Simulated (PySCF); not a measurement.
Point groups of optimised structures. Method used: PySCF, PBE0-D3(BJ)/def2-SVP geometry optimisation, gas phase. The symmetry is that of the one conformer found, every atom within 0.08 Å of its image; none is proved a minimum here.

Question: `[CH3:1][CH2:2][CH2:3][CH2:4][C:5](=[O:6])[Cl:7]` with C1–C2–C3–C4 179°, C2–C3–C4–C5 180°, C3–C4–C5–O6 -1°: symmetry, top, dipole?

Answer: Cs; near-prolate asymmetric top; symmetry number 1; 2 operations, which sort the 16 atoms into 12 sets; dipole 2.90 D, in the ab plane, which is the mirror; A, B, C = 6552, 776.2, 706.1 MHz; heavy atoms equivalent by symmetry: none.

Question: What symmetry has `[CH2:1]=[CH:2][BH:3][O:4][CH3:5]` with C1–C2–B3–O4 180°, C2–B3–O4–C5 -179°, H–C5–O4–B3 -1° (nearest H)?

Answer: Cs; near-prolate asymmetric top; symmetry number 1; 2 operations, which sort the 12 atoms into 11 sets; dipole 0.92 D, in the ab plane, which is the mirror; A, B, C = 29986, 2147, 2030 MHz; heavy atoms equivalent by symmetry: none.

Question: `N#Cc1coc(F)cc1=S`: symmetry, top, dipole?

Answer: Cs; asymmetric top; symmetry number 1; 2 operations, which sort the 12 atoms into 12 sets; dipole 5.22 D, in the ab plane, which is the mirror.

Question: What symmetry has `C#CF`?

Answer: C∞v; linear; symmetry number 1; dipole 0.52 D, along the axis.

Question: What symmetry has `[CH2:1]=[C:2]=[S:3]`?

Answer: C2v; near-prolate asymmetric top; symmetry number 2; 4 operations, which sort the 5 atoms into 4 sets; dipole 1.08 D, along a, the twofold axis; A, B, C = 282500, 5647, 5536 MHz; heavy atoms equivalent by symmetry: none.

Timing: 5 timed runs behind this (PBE0-D3(BJ)/def2-SVP geometry optimisation; inputs of 4 to 16 atoms) took 3.1 to 88 s of wall time each (median 18 s), on one thread of various Arm Neoverse processors (where recorded). Some hosts were shared, so the times are rough.
